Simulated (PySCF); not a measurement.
Lewis adducts of Al(F)3. Isolated molecules, 0 K electronic values unless said otherwise. One relaxed conformer stands for each flexible species; it need not be the lowest. Strings in code marks are SMILES.

The numbers are results of B3LYP-D3(BJ)/def2-TZVP // B3LYP-D3(BJ)/def2-SVP run with PySCF, not measurements. All candidates: neutral, multiplicity 1. B3LYP has the VWN-RPA correlation part, as in Gaussian. Delta-SCF ions had no search for a lower state. Excitations are Tamm–Dancoff values on a coarser integration grid. The basis has no diffuse functions, so Rydberg states are missing or too high.

```yaml
S1 excitation (TDA): 5.54 eV
T1 excitation (TDA): 4.23 eV
vertical ionisation energy (Delta-SCF): 10.91 eV
```

Identify which member has these values.
(A) [Al(F)3(CH3OH)]
(B) [Al(F)3(O(CH3)2)]
(C) `CC#N`
(D) [Al(F)3(pyridine)]

D, [Al(F)3(pyridine)]. The others give [Al(F)3(O(CH3)2)]: 8.22 eV, 7.79 eV, 11.88 eV; [Al(F)3(CH3OH)]: 8.22 eV, 7.80 eV, 12.54 eV; `CC#N`: 7.72 eV, 6.32 eV, 12.20 eV
